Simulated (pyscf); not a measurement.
`[CH]#[C][F]` + `[FH]` → `[CH]#[CH]` + `[F][F]`, a four-centre exchange (singlet surface; C–F, F–H broken, C–H, F–F formed). Optimised with ωB97X-D3(BJ)/def2-SVP in PySCF. Energies in kJ/mol from the separated reactants.

AM1 to PM7: differences of heats of formation from MOPAC, which are fitted to 298 K values and so differ in kind from electronic energies by zero-point and thermal terms. 

Problem. Quick AM1 single points give ΔE‡ = 663.4 kJ/mol and ΔE = +364.3 kJ/mol. What does ωB97M-D3(BJ)/def2-TZVP give, and how far is the quick result from it?

Solution. ωB97M-D3(BJ)/def2-TZVP gives ΔE‡ = 525.6 kJ/mol and ΔE = +394.6 kJ/mol. AM1 lies 137.8 kJ/mol over it in the barrier and 30.4 kJ/mol under it in the reaction energy, so on this step it does not hold to within 12.6 kJ/mol. ωB97M-D3(BJ)/def2-TZVP has limits of its own. The same reactants have a lower exit, to H₂C=C(F)–F (barrier +159.5 kJ/mol at ωB97M-D3(BJ)/def2-TZVP, against +525.6 kJ/mol here). One saddle was located; it need not be the lowest between these sides. The closed-shell solution at the saddle is unstable to symmetry breaking, so a lower broken-symmetry solution exists there and the barrier of this exchange is that of the restricted state only; the separated molecules are stable, and the reaction energy is not touched by this.
